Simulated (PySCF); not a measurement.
PySCF (NMR shieldings with GIAOs, density fitting), isolated neutral molecules in closed-shell states, PBE0-D3(BJ)/def2-TZVP geometries kept fixed through all settings. KT3: no exact exchange; wB97X-D: range-separated exact exchange.

Mean 1H shielding (ppm):

```tsv
molecule	KT3/pcSseg-2	wB97X-D/pcSseg-2
C1COCCN1	28.70	28.86
CCC(=O)NC	29.29	29.35
CC(C)C(N)=O	29.59	29.62
CCNC(C)=O	29.38	29.42
CCCC(N)=O	29.42	29.47
CCN(C)C=O	28.64	28.69
CC(=O)N(C)C	28.96	?
```

**Question.** Predict the missing value of `CC(=O)N(C)C` from the other molecules.

**Answer.** The functional change moves the other 6 molecules by +0.07 ppm on average (standard deviation 0.05), which puts `CC(=O)N(C)C` at 28.96 + 0.07 = 29.03 ppm. A straight line through the pairs, y = 0.924x + 2.29, gives 29.04 ppm. The run gave 29.01 ppm: the mean change misses by 0.02, the line by 0.03 ppm.

**Question.** Which of the two rules would one have trusted beforehand?

**Answer.** Leaving out each listed molecule in turn and predicting it from the rest, the mean change misses by 0.038 ppm on average and the line by 0.041; so neither has a clear lead.

**Question.** How even is the effect, and which conclusions about the order would change?

**Answer.** Among the 6 molecules with both values given it runs from +0.03 ppm for `CC(C)C(N)=O` to +0.16 ppm for `C1COCCN1`; `CC(=O)N(C)C` moves by +0.05 ppm, inside this range. The change is of one sign for all of them. No pair among the 6 changes order.

Neither level serves as a reference here, and other classes of molecule may behave otherwise.

Wall times with 15 atoms in the input: wB97X-D/pcSseg-2 NMR shielding (7 runs), 39 to 66 s each; KT3/pcSseg-2 NMR shielding (7 runs), 48 to 80 s each. They ran on one thread of various AMD EPYC and Arm Neoverse processors. The times give a sense of scale, and aren't a controlled comparison. The hosts were shared, so the times are rough.
